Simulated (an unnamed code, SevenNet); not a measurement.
How the volume per atom of α-quartz (SiO2) moves with the method

No measured value is used here.

```
level (code)           value (Å³/atom)
---------------------  ---------------
SevenNet-0 (SevenNet)            13.37
LDA (unnamed code)                       ___
PBE (unnamed code)                     13.38
PBEsol (unnamed code)                  12.84
PBE-D3(BJ) (unnamed code)              12.62
rVV10 (unnamed code)                     ___
r²SCAN (unnamed code)                  12.62
```

Fill in the missing entries.


- LDA (unnamed code), value (Å³/atom): 12.22
- rVV10 (unnamed code), value (Å³/atom): 12.66

Cutoffs and k meshes differ between the levels. The unnamed code's density-functional and Hartree–Fock values are scalar-relativistic unless marked +SOC, with PAW data made under PBE.

Machine-learned potentials (SevenNet-0) are trained on DFT data, which may include these solids.
